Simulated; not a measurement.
Cartesian coordinates (Å):
```xyz
7

C      0.8011     0.0250    -0.0759
C     -0.5965     0.0513     0.0144
H      1.3600    -0.8372     0.2907
H      1.3831     0.8418    -0.5060
H     -0.9666    -0.9098    -0.4181
H     -0.8616    -0.2076     1.0678
H     -1.1173     0.9254    -0.3617
```
Charge +2, spin multiplicity 2.

Calculation: the program with frozen-core CCSD(T)/cc-pVTZ // PBE0-D3(BJ)/def2-TZVP. The species is the C2H5 radical dication at the geometry of its parent before the electron was removed: the ethyl cation in its classical, unbridged CH3–CH2+ form, not its hydrogen-bridged minimum.

| Property | Result |
|---|---|
| HF energy | -77.59331 Ha |
| MP2 correlation energy | -0.27935 Ha |

Q: Estimate the CCSD correlation energy, the (T) correction, the total energy and the T1 diagnostic.

A: 
The CCSD correlation energy comes out as -0.31686 Ha and the (T) correction is -0.01324 Ha. The CCSD(T) total energy is -77.92341 Ha. The T1 diagnostic comes out as 0.050.
